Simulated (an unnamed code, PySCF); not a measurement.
Cohesive energy (eV/atom) of solids drawn from the class of oxides, at two levels: PBE (unnamed code, PySCF; the runs differ in potentials, basis or settings), and PBEsol (unnamed code, PAW).

```csv
solid,PBE,PBEsol
rutile PbO2,3.86,4.25
antiferromagnetic (type II) rock-salt NiO,4.57,?
anatase TiO2 (metastable phase),6.89,7.34
corundum Cr2O3,5.50,5.95
rock-salt CdO,2.94,3.36
rock-salt MgO,4.97,5.32
cuprite Ag2O,2.82,3.23
rutile CrO2,5.36,5.81
hematite (α-Fe2O3),5.12,5.63
"SiO2 (P4₁2₁2, No. 92)",6.38,6.76
```

Q: Estimate the withheld PBEsol value from the other rows.

A: One way: carry over the typical difference. The differences PBEsol − PBE of the other rows, in order: 0.35, 0.38, 0.39, 0.41, 0.42, 0.45, 0.45, 0.45, 0.51; median 0.42. Antiferromagnetic (type II) rock-salt NiO: 4.57 + (0.42) = 4.99 eV/atom; the run gives 5.07 eV/atom. The differences spread from 0.35 to 0.51, so such an estimate is rough.

Over all 10 rows PBEsol is the larger in 10.

Database compounds that came out metallic weren't drawn.

The unnamed code's runs of these crystals have no spin polarisation, but for antiferromagnetic (type II) rock-salt NiO, corundum Cr2O3, rutile CrO2, hematite (α-Fe2O3).

Density-functional runs with spin start from opposed moments for antiferromagnetic (type II) rock-salt NiO, opposed moments for corundum Cr2O3, parallel moments for rutile CrO2, opposed moments for hematite (α-Fe2O3).

Spin–orbit coupling is left out, also for the solids with elements from indium on (rutile PbO2); its size isn't shown.

Free atoms are spin-polarised, in the lowest state found; at levels without +SOC their spin–orbit coupling is left out. The solid named is at each level's own relaxed cell; a reference phase can be a single point on another level's cell. The unnamed code's density-functional and Hartree–Fock values are scalar-relativistic unless marked +SOC, with PAW data made under PBE.
